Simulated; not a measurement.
# Smallest direct gap on the k points sampled of 1T (CdI2-type) HfSe₂ at several levels of theory

No measured gap is used here.

```
level (code)           value (eV)  cell (Å³/atom)
---------------------  ----------  --------------
LDA                 1.17           23.26
PBE                 1.48           28.86
r²SCAN              1.74           24.98
HSE06               2.24           24.98
HSE06+SOC           1.97           24.98
r²SCAN0             3.17           26.57
Hartree–Fock        8.16           24.98
```

At these levels the smallest gap is indirect and lower: LDA 0.03, PBE 0.56, r²SCAN 0.77, HSE06 1.13, HSE06+SOC 0.94, r²SCAN0 2.17, Hartree–Fock 6.72 eV. Computed values are for a static lattice. Spin–orbit coupling is included only where a level's name says +SOC; with heavier elements it mostly lowers gaps and can invert bands.  LDA: LDA has no dispersion term either, though it tends to give short spacings of layers, chains or molecules. PBE: for a layered or molecular solid the relaxed cell lies over 5 % above the published volume, where the minimum can be shallow. PBE, r²SCAN0: the cell comes from a level without a dispersion term, which matters for the spacing of layers, chains or molecules. Values are at the level's own relaxed cell; r²SCAN at the measured cell (atoms relaxed with PBEsol); HSE06 at the measured cell (atoms relaxed with PBEsol); HSE06+SOC at the measured cell (atoms relaxed with PBEsol); Hartree–Fock at the same measured cell and atomic positions, not relaxed at this level. Cutoffs and k meshes differ between the levels. The program's density-functional and Hartree–Fock values are scalar-relativistic unless marked +SOC, with PAW data made under PBE.

The program is a quantum-chemistry and plane-wave code.
